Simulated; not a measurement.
**hcp Li (model structure): volume per atom by level of theory**

No measured value is used here.

| level (code) | value (Å³/atom) |
|---|---|
| LDA | 18.99 |
| PBE | 20.25 |
| PBEsol | 20.25 |
| PBE-D3(BJ) | 18.29 |
| PBE-D4 | 20.02 |
| rVV10 | 19.81 |
| r²SCAN | 21.00 |

The PBEsol cell is the PBE cell unchanged, since its leftover stress there was only about 0.015 GPa. The two volumes are thus close, but their exact tie means nothing.

The program's density-functional and Hartree–Fock values are scalar-relativistic unless marked +SOC, with PAW data made under PBE.

A model structure was made by putting elements into a prototype or built by hand; it is no filed structure, need not be a known phase, and can be a saddle point held by its symmetry.

The program is a quantum-chemistry and plane-wave code.
